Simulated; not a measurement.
Born–Oppenheimer molecular dynamics of CH$_{5}$B (7 atoms, charge 0, multiplicity 1). It starts from a relaxed structure.

These are results of an electronic-structure code, RKS r2SCAN-D4/def2-SVP, not measurements.

```json
{"ensemble": "NVT, Langevin thermostat", "time step": "0.5 fs", "steps asked": "250", "set temperature": "300 K", "friction": "0.005 /fs", "masses": "H 10 u", "seed": "566625"}
```

Frames 0.5 fs apart, positions in Å, forces in eV/Å.

Velocities at 55 fs (Å/ps):

```
B -2.81 -1.19 4.83
H -2.58 -0.16 2.89
C -3.56 2.47 -0.33
H 6.64 8.73 -3.12
H 4.92 1.82 -5.18
H -1.97 -1.62 -4.08
H -2.36 -7.98 8.21
```

```xyz
7
Properties=species:S:1:pos:R:3:forces:R:3 time_fs=55 energy_less_start_eV=0.152 T=239
B 0.054 -0.072 0.040 -1.15 0.40 1.10
H -0.029 0.008 1.311 0.53 -0.14 -1.17
C 1.370 0.105 -0.792 -0.55 0.43 -0.10
H 1.570 -0.936 -1.076 0.28 -0.46 -0.15
H 1.266 0.638 -1.770 -0.08 -0.25 0.53
H 2.244 0.488 -0.242 -0.10 -0.06 -0.03
H -1.098 -0.303 -0.409 1.06 0.08 -0.18
7
Properties=species:S:1:pos:R:3:forces:R:3 time_fs=55.5 energy_less_start_eV=0.153 T=246
B 0.053 -0.073 0.043 -1.12 0.40 1.06
H -0.030 0.007 1.313 0.53 -0.13 -1.15
C 1.368 0.106 -0.792 -0.56 0.47 -0.13
H 1.573 -0.932 -1.078 0.28 -0.52 -0.16
H 1.268 0.639 -1.773 -0.10 -0.26 0.57
H 2.243 0.487 -0.243 -0.08 -0.04 -0.01
H -1.099 -0.308 -0.405 1.05 0.08 -0.18
7
Properties=species:S:1:pos:R:3:forces:R:3 time_fs=56 energy_less_start_eV=0.154 T=243
B 0.051 -0.073 0.045 -1.07 0.39 1.00
H -0.031 0.007 1.314 0.54 -0.13 -1.13
C 1.366 0.107 -0.792 -0.58 0.52 -0.14
H 1.577 -0.927 -1.080 0.27 -0.59 -0.17
H 1.271 0.640 -1.775 -0.13 -0.27 0.62
H 2.242 0.486 -0.245 -0.07 -0.02 0.01
H -1.100 -0.312 -0.401 1.04 0.09 -0.19
7
Properties=species:S:1:pos:R:3:forces:R:3 time_fs=56.5 energy_less_start_eV=0.154 T=245
B 0.049 -0.074 0.049 -1.01 0.39 0.92
H -0.032 0.007 1.315 0.54 -0.12 -1.09
C 1.364 0.108 -0.792 -0.61 0.57 -0.15
H 1.580 -0.923 -1.081 0.26 -0.65 -0.18
H 1.273 0.641 -1.777 -0.15 -0.28 0.66
H 2.241 0.486 -0.247 -0.05 0.01 0.04
H -1.100 -0.317 -0.397 1.02 0.09 -0.19
7
Properties=species:S:1:pos:R:3:forces:R:3 time_fs=57 energy_less_start_eV=0.153 T=245
B 0.046 -0.074 0.052 -0.94 0.38 0.84
H -0.033 0.007 1.315 0.53 -0.11 -1.04
C 1.362 0.109 -0.792 -0.63 0.60 -0.16
H 1.583 -0.919 -1.083 0.25 -0.71 -0.19
H 1.275 0.642 -1.779 -0.17 -0.29 0.70
H 2.240 0.485 -0.249 -0.04 0.03 0.06
H -1.101 -0.321 -0.393 0.99 0.09 -0.20
7
Properties=species:S:1:pos:R:3:forces:R:3 time_fs=57.5 energy_less_start_eV=0.151 T=238
B 0.043 -0.074 0.055 -0.86 0.37 0.74
H -0.034 0.006 1.315 0.53 -0.10 -0.99
C 1.360 0.110 -0.792 -0.66 0.61 -0.17
H 1.586 -0.915 -1.085 0.24 -0.74 -0.19
H 1.278 0.643 -1.781 -0.19 -0.29 0.73
H 2.239 0.484 -0.250 -0.03 0.06 0.09
H -1.101 -0.326 -0.389 0.96 0.10 -0.21
7
Properties=species:S:1:pos:R:3:forces:R:3 time_fs=58 energy_less_start_eV=0.149 T=244
B 0.040 -0.074 0.059 -0.77 0.35 0.64
H -0.034 0.005 1.315 0.53 -0.09 -0.93
C 1.358 0.111 -0.792 -0.68 0.61 -0.18
H 1.589 -0.912 -1.086 0.22 -0.76 -0.19
H 1.280 0.644 -1.782 -0.21 -0.29 0.76
H 2.237 0.483 -0.252 -0.01 0.09 0.11
H -1.101 -0.331 -0.385 0.93 0.10 -0.21
7
Properties=species:S:1:pos:R:3:forces:R:3 time_fs=58.5 energy_less_start_eV=0.147 T=252
B 0.037 -0.074 0.062 -0.67 0.32 0.54
H -0.035 0.004 1.315 0.52 -0.07 -0.87
C 1.357 0.113 -0.792 -0.72 0.59 -0.19
H 1.593 -0.909 -1.088 0.19 -0.77 -0.18
H 1.282 0.645 -1.784 -0.23 -0.30 0.78
H 2.236 0.482 -0.253 0.02 0.12 0.14
H -1.100 -0.336 -0.382 0.89 0.11 -0.22
7
Properties=species:S:1:pos:R:3:forces:R:3 time_fs=59 energy_less_start_eV=0.146 T=253
B 0.034 -0.073 0.066 -0.56 0.30 0.43
H -0.035 0.003 1.315 0.51 -0.06 -0.80
C 1.355 0.114 -0.792 -0.75 0.57 -0.21
H 1.596 -0.906 -1.090 0.17 -0.76 -0.17
H 1.285 0.646 -1.785 -0.26 -0.30 0.81
H 2.235 0.481 -0.255 0.05 0.15 0.18
H -1.100 -0.341 -0.378 0.84 0.11 -0.23
7
Properties=species:S:1:pos:R:3:forces:R:3 time_fs=59.5 energy_less_start_eV=0.144 T=254
B 0.030 -0.072 0.070 -0.46 0.27 0.32
H -0.035 0.002 1.315 0.51 -0.04 -0.73
C 1.352 0.115 -0.792 -0.77 0.53 -0.22
H 1.599 -0.903 -1.091 0.14 -0.75 -0.16
H 1.287 0.647 -1.786 -0.28 -0.30 0.83
H 2.233 0.480 -0.256 0.07 0.18 0.21
H -1.099 -0.345 -0.374 0.79 0.12 -0.25
7
Properties=species:S:1:pos:R:3:forces:R:3 time_fs=60 energy_less_start_eV=0.143 T=259
B 0.027 -0.071 0.074 -0.34 0.24 0.20
H -0.035 0.001 1.315 0.50 -0.02 -0.65
C 1.350 0.117 -0.792 -0.79 0.49 -0.22
H 1.603 -0.901 -1.093 0.11 -0.74 -0.15
H 1.290 0.649 -1.787 -0.30 -0.30 0.84
H 2.231 0.479 -0.257 0.10 0.21 0.23
H -1.097 -0.350 -0.370 0.74 0.12 -0.26
7
Properties=species:S:1:pos:R:3:forces:R:3 time_fs=60.5 energy_less_start_eV=0.143 T=274
B 0.024 -0.070 0.078 -0.23 0.21 0.07
H -0.036 0.001 1.314 0.49 -0.01 -0.56
C 1.348 0.118 -0.792 -0.80 0.44 -0.23
H 1.606 -0.899 -1.094 0.07 -0.71 -0.13
H 1.292 0.650 -1.788 -0.32 -0.30 0.85
H 2.229 0.478 -0.258 0.12 0.24 0.26
H -1.096 -0.355 -0.367 0.68 0.12 -0.27
```

Of the whole run (125 fs, mean temperature of the second half 288 K): A run of 0.12 ps of so small a system gives no equilibrium averages.

Time of the run: 6.2 min on 1 thread of Arm Neoverse V1, on a shared host, peak memory 0.095 GiB.
